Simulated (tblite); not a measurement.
Compound: C₄H₈ClF.
Bonds: C1–C2, C2–C3, C2–F4, C2–C5, C5–Cl6. Hydrogens: H7, H8, H9 on C1; H10, H11, H12 on C3; H13, H14 on C5.

Computed with GFN2-xTB (tblite), gas phase: nudged elastic band of 9 images (0 to 8), spring 0.2 eV/Å², climbing image at the end, force threshold 0.05 eV/Å. The top image wasn't refined or checked by frequencies; at this threshold it can lie a kcal/mol or more above the true saddle point of the method.

The band describes a rotation about C2–C5 (sp3 C–F carbon, sp3 C–Cl carbon), followed by the dihedral C1–C2–C5–Cl6, from the optimised start (64°) to a second optimised geometry at 177°.

**Question.** How does the energy change from image to image?

**Answer.** 
| image | dihedral (°) | E (eV) | C2–C5 (Å) | C1···Cl6 (Å) | largest true force (eV/Å) |
| --- | --- | --- | --- | --- | --- |
| 0 | 64 | 0.000 | 1.532 | 3.20 | 0.01 |
| 1 | 75 | 0.015 | 1.533 | 3.35 | 0.06 |
| 2 | 89 | 0.055 | 1.537 | 3.53 | 0.08 |
| 3 | 103 | 0.102 | 1.541 | 3.71 | 0.07 |
| 4 | 117 | 0.134 | 1.543 | 3.85 | 0.05 |
| 5 | 132 | 0.141 | 1.543 | 3.96 | 0.03 |
| 6 | 146 | 0.124 | 1.539 | 4.05 | 0.05 |
| 7 | 160 | 0.097 | 1.534 | 4.10 | 0.04 |
| 8 | 177 | 0.081 | 1.531 | 4.12 | 0.01 |

Barriers of this band. The top is image 5 at 132°: 0.141 eV forward and 0.060 eV back; the end lies 0.081 eV above the start. The central bond is 0.011 Å longer at the top than at the start.

**Question.** What rate follows at 298 K for crossing this barrier forward?

**Answer.** Taking the electronic barrier for the free energy of activation (no zero-point or entropy terms, transmission 1), rate = (kT/h)·exp(−ΔE/kT) ≈ 3 × 10^10 s⁻¹, whose inverse is 4 × 10^-11 s. An error of 1 kcal/mol in the barrier changes this by a factor of 5, and the method and the loose band can each miss by that much or more.

**Question.** How would the two end points share their population at 298 K, from these energies alone?

**Answer.** exp(−ΔE/kT) with ΔE = 0.081 eV gives 0.043 for the higher one (end) against 1 for the lower, without vibrational, rotational or degeneracy terms.

**Question.** How long is the path, and how are the images spaced?

**Answer.** Cartesian distances between aligned neighbours (all atoms, Å): 0.40, 0.47, 0.48, 0.49, 0.49, 0.50, 0.52, 0.58; the sum is 3.93 Å, and the top lies 59 % of the way along.

The cost below is that of the whole band run. Time: 1.5 s wall. Hardware: one thread, Arm Neoverse V2, on a shared host.
